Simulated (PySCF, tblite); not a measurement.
# C3H8O2: deprotonation, NMR shifts

Aim: compute the deprotonation, NMR shifts of C3H8O2 (`COCCO`).

Programs: tblite 0.8.0 and PySCF 2.14.0, with routines of our own; each step states its level. All values are computed. Atoms count from 0.

## 1. The starting structure

13 atoms, charge 0, multiplicity 1; geometry from: start built from the parent or by distance geometry.

## 2. Optimising the geometry with GFN2-xTB

The job: settings as JSON, then the geometry in Å.

```
{"job": {"kind": "relax", "xc": "GFN2-xTB", "basis": "xTB"}, "charge": 0, "multiplicity": 1}
C      1.899900     0.286100     0.540500
O      0.458100     0.230900     0.649200
C     -0.113600    -0.379100    -0.483400
C     -1.642900    -0.386300    -0.292900
O     -2.131400     0.925800    -0.094800
H      2.297400    -0.712300     0.430500
H      2.288400     0.754500     1.442200
H      2.172600     0.921900    -0.306500
H      0.120300     0.234000    -1.363500
H      0.242400    -1.390800    -0.619300
H     -2.156300    -0.856000    -1.135300
H     -1.904200    -0.968300     0.632300
H     -1.539600     1.340700     0.565400
```

Launch:

```
$ OMP_NUM_THREADS=1 python redox_run.py task.json out
```

The driver reads the jobs from task.json and runs them one after another.

Standard output:

```text
step      E/eV     max force
  0    -506.40286    1.299
  1    -506.46227    0.456
  2    -506.47220    0.360
  3    -506.48119    0.240
  4    -506.48746    0.148
  5    -506.48961    0.149
  6    -506.49102    0.130
  7    -506.49233    0.099
  8    -506.49330    0.079
  9    -506.49376    0.050
 10    -506.49402    0.044
 11    -506.49429    0.047
 12    -506.49455    0.048
 13    -506.49474    0.047
 14    -506.49490    0.039
 15    -506.49506    0.040
 16    -506.49524    0.037
 17    -506.49536    0.028
 18    -506.49542    0.025
 19    -506.49546    0.023
 20    -506.49551    0.023
 21    -506.49556    0.020
 22    -506.49560    0.016
 23    -506.49563    0.015
 24    -506.49565    0.014
 25    -506.49568    0.014
 26    -506.49570    0.013
 27    -506.49571    0.010
```

The steps of the relaxation:

| step | energy from step 0 (eV) | largest force (eV/Å) |
| --- | --- | --- |
| 0 | 0.0000 | 1.2994 |
| 1 | -0.0594 | 0.4557 |
| 2 | -0.0693 | 0.3601 |
| 3 | -0.0783 | 0.2397 |
| 4 | -0.0846 | 0.1476 |
| 5 | -0.0868 | 0.1491 |
| 6 | -0.0882 | 0.1297 |
| 7 | -0.0895 | 0.0990 |
| 8 | -0.0904 | 0.0793 |
| 9 | -0.0909 | 0.0503 |
| 10 | -0.0912 | 0.0441 |
| 11 | -0.0914 | 0.0471 |
| 12 | -0.0917 | 0.0480 |
| 13 | -0.0919 | 0.0471 |
| 14 | -0.0920 | 0.0392 |
| 15 | -0.0922 | 0.0400 |
| 16 | -0.0924 | 0.0368 |
| 17 | -0.0925 | 0.0275 |
| 18 | -0.0926 | 0.0248 |
| 19 | -0.0926 | 0.0226 |
| 20 | -0.0927 | 0.0229 |
| 21 | -0.0927 | 0.0199 |
| 22 | -0.0927 | 0.0163 |
| 23 | -0.0928 | 0.0149 |
| 24 | -0.0928 | 0.0141 |
| 25 | -0.0928 | 0.0136 |
| 26 | -0.0928 | 0.0128 |
| 27 | -0.0928 | 0.0099 |

Close pairs (by a distance rule), those that changed most:

| bond | before (Å) | after (Å) | change (Å) |
| --- | --- | --- | --- |
| C0–O1 | 1.447 | 1.403 | -0.044 |
| C3–H11 | 1.124 | 1.099 | -0.025 |
| C2–H9 | 1.081 | 1.100 | +0.019 |
| C0–H5 | 1.080 | 1.097 | +0.017 |
| O4–H12 | 0.979 | 0.966 | -0.013 |
| C2–C3 | 1.541 | 1.528 | -0.013 |
| C3–O4 | 1.414 | 1.402 | -0.012 |
| O1–C2 | 1.408 | 1.412 | +0.005 |

The next job starts from the end point, and lists it.

## 3. Infrared spectrum with GFN2-xTB

The job: settings as JSON, then the geometry in Å.

```
{"job": {"kind": "ir", "xc": "GFN2-xTB", "basis": "xTB"}, "charge": 0, "multiplicity": 1}
C      1.880624     0.288483     0.541750
O      0.484641     0.197718     0.645626
C     -0.123552    -0.377023    -0.492184
C     -1.633458    -0.375182    -0.255151
O     -2.130838     0.927560    -0.109968
H      2.335818    -0.703279     0.430689
H      2.231105     0.747960     1.463565
H      2.177563     0.909332    -0.312873
H      0.117098     0.214882    -1.388150
H      0.234887    -1.405838    -0.643312
H     -2.147150    -0.814694    -1.112644
H     -1.850445    -0.973324     0.641127
H     -1.585069     1.364378     0.556070
```

Standard output:

```text
mode    cm-1     km/mol
  1      88.8      0.95
  2     111.2      8.36
  3     222.8      3.34
  4     253.0      7.17
  5     355.9      7.49
  6     434.1    182.54
  7     523.7      6.99
  8     855.8     15.58
  9     929.1     14.12
 10    1018.1     27.16
 11    1073.5     68.37
 12    1103.6     59.42
 13    1126.8     67.84
 14    1139.0      1.61
 15    1142.6      3.98
 16    1203.4     19.53
 17    1216.8     36.24
 18    1311.8     12.41
 19    1327.0     44.48
 20    1355.4     44.98
 21    1408.5      0.51
 22    1461.4      0.92
 23    1468.6      6.15
 24    1477.2      4.59
 25    1491.4      2.19
 26    2859.9     40.22
 27    2884.3     51.82
 28    2892.6     76.39
 29    2898.5     65.63
 30    2922.0     58.31
 31    2987.7     29.51
 32    3031.5     19.20
 33    3522.9     22.91
ZPE 287.695  H(298)-E 307.251  G(298)-E 209.881 kJ/mol  S 326.58 J/(mol K)
```

The strongest bands and the atoms that carry them (share of the mass-weighted mode):

```csv
cm⁻¹,km/mol,atoms
434,182.5,"H12 80 %, O4 11 %"
1074,68.4,"C3 27 %, C2 19 %, H10 12 %, H8 10 %"
1104,59.4,"C3 17 %, O1 16 %, O4 12 %, C2 11 %"
1127,67.8,"O1 31 %, C0 17 %, C2 15 %, C3 12 %"
2884,51.8,"H9 41 %, H11 40 %, H8 13 %"
2893,76.4,"H11 46 %, H8 34 %, H9 13 %"
2898,65.6,"H7 54 %, H5 37 %"
2922,58.3,"H5 56 %, H7 39 %"
```

## 4. Geometry optimisation at PBE0-D3(BJ)/ma-def2-SVP

Settings changed since step 3:

```diff
@@ -1,2 +1,2 @@
-{"job": {"kind": "ir", "xc": "GFN2-xTB", "basis": "xTB"}, "charge": 0, "multiplicity": 1}
+{"job": {"xc": "PBE0", "basis": "ma-def2-SVP", "d3": "d3bj", "grid": 1, "kind": "geom"}, "charge": 0, "multiplicity": 1}
 C      1.880624     0.288483     0.541750
```

Standard output:

```text
step   0  E = -269.07117323  max force = 0.012231
step   1  E = -269.07201906  max force = 0.002720
step   2  E = -269.07204974  max force = 0.000425
step   3  E = -269.07204969  max force = 0.000656
step   4  E = -269.07204874  max force = 0.000550
step   5  E = -269.07205038  max force = 0.000259
optimisation converged
```

It took 34 s on 1 thread of Intel Xeon Platinum 8488C, shared host; peak memory 0.52 GiB.

Step by step:

```csv
step,energy from step 0 (eV),largest force component (eV/Å)
0,0.0000,0.6289
1,-0.0230,0.1399
2,-0.0239,0.0219
3,-0.0238,0.0337
4,-0.0238,0.0283
5,-0.0239,0.0133
```

Close pairs (by a distance rule), those that changed most:

```
  bond  before (Å)  after (Å)  change (Å)
 C2–C3       1.528      1.511      -0.017
 C0–H6       1.088      1.098      +0.010
 C0–H5       1.097      1.107      +0.010
 C0–H7       1.097      1.107      +0.010
 O1–C2       1.412      1.403      -0.010
 C2–H9       1.100      1.109      +0.009
C3–H10       1.092      1.101      +0.009
C3–H11       1.099      1.108      +0.009
```

The final coordinates are the input of the step that follows.

```csv
at the end point,value
point group (found at 0.08 Å tolerance),C1
"rotational constants (GHz, main isotopes)","13.007, 2.784, 2.496"
dipole moment (D),2.55
```

## 5. Harmonic vibrations (C3H8O2): PBE0-D3(BJ)/ma-def2-SVP

The job: settings as JSON, then the geometry in Å.

```
{"job": {"xc": "PBE0", "basis": "ma-def2-SVP", "d3": "d3bj", "grid": 2, "kind": "hessian"}, "charge": 0, "multiplicity": 1}
C      1.826567     0.301391     0.649629
O      0.436115     0.175065     0.672993
C     -0.107383    -0.427429    -0.471303
C     -1.611997    -0.346046    -0.356784
O     -2.057190     0.979353    -0.270451
H      2.324647    -0.684226     0.573705
H      2.136827     0.779740     1.588401
H      2.164432     0.927492    -0.198433
H      0.231183     0.107528    -1.381564
H      0.215100    -1.485276    -0.555207
H     -2.073527    -0.794076    -1.250158
H     -1.938919    -0.937686     0.520901
H     -1.549981     1.399748     0.434610
```

Standard output:

```text
coarse grid: 10392 points
cycle   1  E = -268.9330572635  dE =  4.815e-01  |g| = 6.811e-01  |ddm| = 3.445e+00
cycle   2  E = -268.8226809266  dE =  1.104e-01  |g| = 1.028e+00  |ddm| = 2.026e+00
cycle   3  E = -269.0225023021  dE = -1.998e-01  |g| = 5.636e-02  |ddm| = 1.310e+00
cycle   4  E = -269.0230659622  dE = -5.637e-04  |g| = 1.705e-02  |ddm| = 6.981e-02
cycle   5  E = -269.0231246110  dE = -5.865e-05  |g| = 7.476e-03  |ddm| = 2.322e-02
cycle   6  E = -269.0231353201  dE = -1.071e-05  |g| = 1.718e-03  |ddm| = 7.781e-03
cycle   7  E = -269.0231358725  dE = -5.524e-07  |g| = 4.171e-04  |ddm| = 1.912e-03
final grid: 99016 points
cycle   8  E = -269.0720258370  dE = -2.089e-05  |g| = 1.054e-02  |ddm| = 3.501e-02
cycle   9  E = -269.0720071438  dE =  1.869e-05  |g| = 1.464e-02  |ddm| = 2.014e-02
cycle  10  E = -269.0720481104  dE = -4.097e-05  |g| = 1.200e-03  |ddm| = 1.244e-02
cycle  11  E = -269.0720484486  dE = -3.381e-07  |g| = 8.136e-05  |ddm| = 1.277e-03
cycle  12  E = -269.0720484496  dE = -1.006e-09  |g| = 4.991e-05  |ddm| = 1.507e-04
cycle  13  E = -269.0720484500  dE = -4.196e-10  |g| = 1.829e-05  |ddm| = 6.539e-05
cycle  14  E = -269.0720484500  dE = -6.207e-11  |g| = 1.930e-06  |ddm| = 2.022e-05
converged SCF energy = -269.0720484500

mode    cm-1
  1      90.2
  2     136.6
  3     223.0
  4     277.5
  5     370.5
  6     436.4
  7     555.9
  8     857.6
  9     924.7
 10    1053.6
 11    1108.6
 12    1146.1
 13    1178.3
 14    1188.0
 15    1228.7
 16    1260.4
 17    1266.5
 18    1368.4
 19    1387.1
 20    1439.0
 21    1457.4
 22    1461.6
 23    1472.8
 24    1476.3
 25    1495.3
 26    2992.6
 27    3003.5
 28    3020.9
 29    3049.9
 30    3073.5
 31    3127.4
 32    3166.9
 33    3858.4
ZPE 299.986  H(298)-E 319.118  G(298)-E 222.615 kJ/mol  S 323.67 J/(mol K)
```

Run time: 5.1 min. Hardware: 1 thread of Intel Xeon Platinum 8488C, shared host; peak memory 1.8 GiB.

Zero-point energy 299.99 kJ/mol (xTB gave 287.69).

## 6. Single point (C₃H₈O₂): wB97X-D3(BJ)/ma-def2-TZVP

Geometry: PBE0-D3(BJ)/ma-def2-SVP.

Settings changed since step 5:

```diff
@@ -1,2 +1,2 @@
-{"job": {"xc": "PBE0", "basis": "ma-def2-SVP", "d3": "d3bj", "grid": 2, "kind": "hessian"}, "charge": 0, "multiplicity": 1}
+{"job": {"kind": "sp", "xc": "wB97X", "basis": "ma-def2-TZVP", "d3": "d3bj", "grid": 2}, "charge": 0, "multiplicity": 1}
 C      1.826567     0.301391     0.649629
```

Standard output:

```text
coarse grid: 10392 points
cycle   1  E = -269.6569553551  dE =  6.647e-01  |g| = 7.708e-01  |ddm| = 2.343e+00
cycle   2  E = -269.6534053069  dE =  3.550e-03  |g| = 8.377e-01  |ddm| = 9.439e-01
cycle   3  E = -269.7664624660  dE = -1.131e-01  |g| = 4.419e-02  |ddm| = 4.364e-01
cycle   4  E = -269.7668786709  dE = -4.162e-04  |g| = 1.338e-02  |ddm| = 5.124e-02
cycle   5  E = -269.7669190968  dE = -4.043e-05  |g| = 6.601e-03  |ddm| = 1.933e-02
cycle   6  E = -269.7669272477  dE = -8.151e-06  |g| = 1.568e-03  |ddm| = 5.723e-03
final grid: 99016 points
cycle   7  E = -269.7618840888  dE = -5.343e-05  |g| = 6.577e-03  |ddm| = 3.965e-02
cycle   8  E = -269.7618836833  dE =  4.055e-07  |g| = 6.840e-03  |ddm| = 7.061e-03
cycle   9  E = -269.7618909380  dE = -7.255e-06  |g| = 4.460e-04  |ddm| = 3.090e-03
cycle  10  E = -269.7618909752  dE = -3.718e-08  |g| = 1.895e-04  |ddm| = 5.801e-04
cycle  11  E = -269.7618909840  dE = -8.742e-09  |g| = 3.140e-05  |ddm| = 1.901e-04
converged SCF energy = -269.7618909840
```

Run time: 16 s. Hardware: 1 thread of Intel Xeon Platinum 8488C, shared host; peak memory 0.73 GiB.

## 7. Relaxing the molecule with GFN2-xTB

This step treats C₃H₇O₂−, `COCC[O-]`.

The job: settings as JSON, then the geometry in Å.

```
{"job": {"kind": "relax", "xc": "GFN2-xTB", "basis": "xTB"}, "charge": -1, "multiplicity": 1}
C      1.842800     0.295300     0.644300
O      0.425400     0.183700     0.650000
C     -0.089900    -0.435000    -0.468100
C     -1.614500    -0.331400    -0.377400
O     -2.060400     0.975500    -0.259100
H      2.313600    -0.686000     0.564900
H      2.137200     0.785600     1.577400
H      2.175900     0.936500    -0.193400
H      0.240200     0.100700    -1.382800
H      0.205700    -1.488000    -0.549900
H     -2.080400    -0.798000    -1.257000
H     -1.947400    -0.944400     0.520800
```

Standard output:

```text
step      E/eV     max force
  0    -496.55627    3.537
  1    -496.76920    1.321
  2    -496.80019    0.895
  3    -496.81423    0.504
  4    -496.82389    0.251
  5    -496.82733    0.296
  6    -496.83646    0.403
  7    -496.84351    0.377
  8    -496.85124    0.257
  9    -496.85718    0.208
 10    -496.86268    0.228
 11    -496.86744    0.201
 12    -496.87135    0.138
 13    -496.87472    0.140
 14    -496.87757    0.172
 15    -496.87992    0.167
 16    -496.88205    0.109
 17    -496.88385    0.118
 18    -496.88537    0.126
 19    -496.88703    0.147
 20    -496.88919    0.148
 21    -496.89164    0.149
 22    -496.89366    0.113
 23    -496.89484    0.081
 24    -496.89541    0.073
 25    -496.89588    0.059
 26    -496.89653    0.071
 27    -496.89735    0.086
 28    -496.89842    0.097
 29    -496.89981    0.106
 30    -496.90166    0.131
 31    -496.90383    0.123
 32    -496.90583    0.109
 33    -496.90724    0.092
 34    -496.90834    0.093
 35    -496.90970    0.089
 36    -496.91123    0.105
 37    -496.91276    0.172
 38    -496.91363    0.112
 39    -496.91471    0.088
 40    -496.91595    0.083
 41    -496.91702    0.112
 42    -496.91780    0.086
 43    -496.91821    0.073
 44    -496.91867    0.098
 45    -496.91918    0.081
 46    -496.91955    0.080
 47    -496.91982    0.037
 48    -496.91996    0.049
 49    -496.92015    0.051
 50    -496.92044    0.061
 51    -496.92099    0.098
 52    -496.92196    0.152
 53    -496.92360    0.191
 54    -496.92271    0.714
 55    -496.92645    0.443
 56    -496.93554    0.296
 57    -496.94268    0.872
 58    -496.86804    0.754
 59    -496.95844    0.299
 60    -496.96580    0.686
 61    -496.97848    0.628
 62    -497.01151    0.330
 63    -497.01065    0.603
 64    -497.00672    0.930
 65    -496.98437    0.702
 66    -497.03283    0.158
 67    -497.03609    0.156
 68    -497.04139    0.158
 69    -497.04319    0.103
 70    -497.04430    0.128
 71    -497.04536    0.120
 72    -497.04639    0.110
 73    -497.04725    0.073
 74    -497.04769    0.052
 75    -497.04812    0.049
 76    -497.04844    0.054
 77    -497.04888    0.063
 78    -497.04961    0.073
 79    -497.05107    0.083
 80    -497.05351    0.086
 81    -497.05569    0.125
 82    -497.05605    0.172
 83    -497.05789    0.081
 84    -497.05823    0.052
 85    -497.05856    0.036
 86    -497.05874    0.032
 87    -497.05889    0.026
 88    -497.05895    0.015
 89    -497.05897    0.012
 90    -497.05898    0.007
```

Relaxation path: (not every step is listed)

```csv
step,energy from step 0 (eV),largest force (eV/Å)
0,0.0000,3.5366
1,-0.2129,1.3210
2,-0.2439,0.8948
3,-0.2580,0.5037
4,-0.2676,0.2508
5,-0.2711,0.2958
6,-0.2802,0.4028
7,-0.2872,0.3770
8,-0.2950,0.2575
15,-0.3237,0.1668
22,-0.3374,0.1133
29,-0.3435,0.1056
36,-0.3550,0.1050
43,-0.3619,0.0733
50,-0.3642,0.0613
57,-0.3864,0.8717
64,-0.4504,0.9303
71,-0.4891,0.1204
78,-0.4933,0.0727
85,-0.5023,0.0364
86,-0.5025,0.0316
87,-0.5026,0.0257
88,-0.5027,0.0149
89,-0.5027,0.0116
90,-0.5027,0.0071
```

Close pairs (by a distance rule), those that changed most:

| bond | before (Å) | after (Å) | change (Å) |
| --- | --- | --- | --- |
| C3–O4 | 1.386 | 1.301 | -0.085 |
| O1–C2 | 1.378 | 1.425 | +0.047 |
| C3–H10 | 1.099 | 1.146 | +0.047 |
| C2–C3 | 1.531 | 1.577 | +0.046 |
| C0–O1 | 1.422 | 1.391 | -0.031 |
| C0–H5 | 1.091 | 1.103 | +0.011 |
| C3–H11 | 1.137 | 1.146 | +0.009 |
| C2–H8 | 1.110 | 1.101 | -0.009 |

The end geometry stands in the next job.

## 8. Vibrational analysis with GFN2-xTB

The job: settings as JSON, then the geometry in Å.

```
{"job": {"kind": "ir", "xc": "GFN2-xTB", "basis": "xTB"}, "charge": -1, "multiplicity": 1}
C      1.886016     0.034912     0.676943
O      0.521206    -0.217603     0.768603
C     -0.140333    -0.083629    -0.486093
C     -1.691682    -0.347414    -0.387661
O     -2.306897    -0.226433    -1.527605
H      2.383076    -0.657634    -0.022256
H      2.316037    -0.095611     1.672961
H      2.089230     1.061849     0.330902
H      0.016995     0.932314    -0.881072
H      0.291209    -0.793320    -1.209574
H     -1.770323    -1.381393     0.100221
H     -2.046284     0.368419     0.434305
```

Standard output:

```text
mode    cm-1     km/mol
  1      92.7      2.62
  2     120.9      9.13
  3     180.2      8.50
  4     228.9      5.11
  5     383.2      0.73
  6     454.8      8.28
  7     785.1      4.09
  8     891.5     95.08
  9     978.1     44.33
 10    1073.0     66.73
 11    1106.1     11.04
 12    1143.3      0.22
 13    1172.4     26.33
 14    1212.0     59.01
 15    1222.9    403.35
 16    1273.5      3.31
 17    1300.3     42.40
 18    1361.6    103.58
 19    1407.0     11.51
 20    1478.5      0.16
 21    1497.6     13.57
 22    1509.8      7.73
 23    1514.4     90.33
 24    2174.7    560.18
 25    2373.2    442.77
 26    2811.4     95.93
 27    2828.9    178.54
 28    2850.5     50.40
 29    2868.6    149.68
 30    2960.0     86.66
ZPE 246.759  H(298)-E 265.866  G(298)-E 169.186 kJ/mol  S 324.27 J/(mol K)
```

Which atoms move in the most intense modes:

```csv
cm⁻¹,km/mol,atoms
892,95.1,"C3 45 %, C2 38 %"
1223,403.4,"C3 51 %, O4 43 %"
1362,103.6,"H11 37 %, H10 37 %, C3 12 %"
2175,560.2,"H11 47 %, H10 46 %"
2373,442.8,"H10 49 %, H11 48 %"
2811,95.9,"H7 46 %, H5 45 %"
2829,178.5,"H9 48 %, H8 43 %"
2869,149.7,"H8 45 %, H9 41 %"
```

## 9. Relaxing the molecule at PBE0-D3(BJ)/ma-def2-SVP

This step treats C₃H₇O₂−, `COCC[O-]`.

Settings changed since step 8:

```diff
@@ -1,2 +1,2 @@
-{"job": {"kind": "ir", "xc": "GFN2-xTB", "basis": "xTB"}, "charge": -1, "multiplicity": 1}
+{"job": {"xc": "PBE0", "basis": "ma-def2-SVP", "d3": "d3bj", "grid": 1, "kind": "geom"}, "charge": -1, "multiplicity": 1}
 C      1.886016     0.034912     0.676943
```

Standard output:

```text
step   0  E = -268.45654386  max force = 0.020023
step   1  E = -268.45756578  max force = 0.006327
step   2  E = -268.45787987  max force = 0.002149
step   3  E = -268.45795601  max force = 0.000972
step   4  E = -268.45799185  max force = 0.000897
step   5  E = -268.45803108  max force = 0.001475
step   6  E = -268.45804723  max force = 0.001566
step   7  E = -268.45805344  max force = 0.000802
step   8  E = -268.45805577  max force = 0.000371
optimisation converged
```

Wall time 48 s (1 thread of Intel Xeon Platinum 8488C, shared host); peak memory 0.52 GiB.

Relaxation path:

| step | energy from step 0 (eV) | largest force component (eV/Å) |
| --- | --- | --- |
| 0 | 0.0000 | 1.0296 |
| 1 | -0.0278 | 0.3253 |
| 2 | -0.0364 | 0.1105 |
| 3 | -0.0384 | 0.0500 |
| 4 | -0.0394 | 0.0461 |
| 5 | -0.0405 | 0.0758 |
| 6 | -0.0409 | 0.0805 |
| 7 | -0.0411 | 0.0412 |
| 8 | -0.0411 | 0.0191 |

Distances of close pairs at the start and the end, largest changes first:

```
 bond  before (Å)  after (Å)  change (Å)
C2–C3       1.577      1.541      -0.036
C3–O4       1.301      1.328      +0.027
C0–O1       1.391      1.378      -0.013
C0–H6       1.093      1.104      +0.011
C0–H7       1.103      1.113      +0.010
C0–H5       1.103      1.113      +0.010
C2–H8       1.101      1.111      +0.010
C2–H9       1.102      1.111      +0.009
```

The end geometry stands in the next job.

```
                         at the end point                 value
rotational constants (GHz, main isotopes)  23.643, 2.207, 2.100
```

## 10. Harmonic vibrations (C₃H₇O₂−, COCC[O-], multiplicity 1): PBE0-D3(BJ)/ma-def2-SVP

The job: settings as JSON, then the geometry in Å.

```
{"job": {"xc": "PBE0", "basis": "ma-def2-SVP", "d3": "d3bj", "grid": 2, "kind": "hessian"}, "charge": -1, "multiplicity": 1}
C      1.927804    -0.303419     0.517628
O      0.568754    -0.223022     0.733410
C     -0.185430    -0.036333    -0.458122
C     -1.705377     0.017895    -0.211799
O     -2.391088     0.202201    -1.333676
H      2.202876    -1.159794    -0.137694
H      2.435199    -0.437431     1.488992
H      2.335677     0.614943     0.038940
H      0.123932     0.910565    -0.950001
H      0.031674    -0.861750    -1.168947
H     -1.937926    -0.942672     0.359484
H     -1.834803     0.823456     0.586523
```

Standard output:

```text
coarse grid: 9776 points
cycle   1  E = -268.1917378651  dE =  4.894e-01  |g| = 9.706e-01  |ddm| = 3.413e+00
cycle   2  E = -262.7061231620  dE =  5.486e+00  |g| = 3.065e+00  |ddm| = 1.498e+02
cycle   3  E = -268.2993929652  dE = -5.593e+00  |g| = 6.470e-01  |ddm| = 1.496e+02
cycle   4  E = -268.3843702218  dE = -8.498e-02  |g| = 3.058e-01  |ddm| = 8.644e-01
cycle   5  E = -268.4054089925  dE = -2.104e-02  |g| = 1.071e-01  |ddm| = 5.669e-01
cycle   6  E = -268.4073638139  dE = -1.955e-03  |g| = 4.677e-02  |ddm| = 2.573e-01
cycle   7  E = -268.4078275189  dE = -4.637e-04  |g| = 5.500e-03  |ddm| = 5.827e-02
cycle   8  E = -268.4078343005  dE = -6.782e-06  |g| = 2.472e-03  |ddm| = 1.185e-02
final grid: 93648 points
cycle   9  E = -268.4579727537  dE = -4.496e-06  |g| = 1.455e-02  |ddm| = 5.784e-02
cycle  10  E = -268.4579055937  dE =  6.716e-05  |g| = 2.370e-02  |ddm| = 4.405e-02
cycle  11  E = -268.4580134609  dE = -1.079e-04  |g| = 2.696e-03  |ddm| = 3.335e-02
cycle  12  E = -268.4580150419  dE = -1.581e-06  |g| = 3.009e-04  |ddm| = 4.581e-03
cycle  13  E = -268.4580150579  dE = -1.600e-08  |g| = 1.304e-04  |ddm| = 5.715e-04
cycle  14  E = -268.4580150615  dE = -3.594e-09  |g| = 1.708e-05  |ddm| = 2.301e-04
cycle  15  E = -268.4580150616  dE = -6.435e-11  |g| = 7.059e-06  |ddm| = 6.185e-05
converged SCF energy = -268.4580150616

mode    cm-1
  1      87.0
  2     137.9
  3     198.7
  4     242.7
  5     415.2
  6     462.3
  7     794.1
  8     990.3
  9    1031.3
 10    1140.7
 11    1178.0
 12    1197.8
 13    1210.0
 14    1215.7
 15    1242.7
 16    1257.1
 17    1319.9
 18    1379.1
 19    1446.0
 20    1446.6
 21    1462.3
 22    1468.7
 23    1488.6
 24    2590.7
 25    2638.3
 26    2937.2
 27    2968.0
 28    2985.5
 29    3019.7
 30    3085.4
ZPE 257.423  H(298)-E 276.125  G(298)-E 180.318 kJ/mol  S 321.34 J/(mol K)
```

Run time: 4.5 min. Hardware: 1 thread of Intel Xeon Platinum 8488C, shared host; peak memory 1.8 GiB.

Zero-point energy 257.42 kJ/mol (xTB gave 246.76).

(Part 1 of 4 ends here.)
